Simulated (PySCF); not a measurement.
Bonds broken one at a time in the series formyl-X. All species are isolated molecules in the gas phase. One relaxed conformer stands for each flexible species; it need not be the lowest. Strings in code marks are SMILES.

The four lowest singlet excitations (Tamm–Dancoff). These are PBE-D3(BJ)/def2-TZVP // PBE0-D3(BJ)/def2-TZVP (PySCF) values and carry that method's errors. Excitations are Tamm–Dancoff values on a coarser integration grid. The basis has no diffuse functions, so Rydberg states are missing or too high.

| state | energy (eV) | wavelength (nm) | oscillator strength |
|---|---|---|---|
| S1 | 4.27 | 290 | 0.000 |
| S2 | 6.66 | 186 | 0.020 |
| S3 | 7.58 | 164 | 0.140 |
| S4 | 7.94 | 156 | 0.003 |

Say which member gives these states.
A. `CSC=O` (C–S–C–O torsion 0°)
B. `CC(C)C=O` (C–C–C–O torsion 119°)
C. `CC=O`
D. `NC=O`

C, `CC=O`
